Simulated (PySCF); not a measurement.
Gas-phase reaction: CH2CHF + CHF3 = C2HF3 + CH3F

Energies from PySCF, thermal terms from the rigid-rotor harmonic-oscillator model, ideal gas at 1 bar. † marks an energy on the PBE0/def2-TZVP geometry and frequencies; other levels use their own. CCSD(T) freezes the core. 6-31G* has spherical d functions here. All species are closed-shell singlets. B3LYP is the form with VWN-RPA correlation. CCSD(T) isn't extrapolated to the basis-set limit; its ΔH°(298 K) is 114.6 kJ in def2-SVP and 108.5 kJ in def2-TZVPP. The harmonic model lacks anharmonicity and excited electronic states, which grow with temperature; levels with a mode under 35 cm⁻¹ are left out.

| level | ΔE electronic, kJ | ΔH°(298 K), kJ | ΔS°(298 K), J/K | ΔG°(1200 K), kJ |
|---|---|---|---|---|
| B3LYP/6-31G* | 101 | 100 | 3 | 96 |
| B3LYP/def2-TZVP† | 97 | 97 | 2 | 93 |
| CCSD(T)/def2-SVP† | 115 | 115 | 2 | 111 |
| CCSD(T)/def2-TZVPP† | 109 | 108 | 2 | 105 |
| PBE0/def2-SVP† | 106 | 105 | 2 | 102 |
| PBE0/def2-TZVP | 99 | 99 | 2 | 95 |
| r2SCAN/def2-TZVP† | 103 | 103 | 2 | 99 |
| ωB97X-V/def2-TZVP† | 102 | 102 | 2 | 98 |
ΔH° is lowest at B3LYP/def2-TZVP† and highest at CCSD(T)/def2-SVP†. No reference value is set beside these.
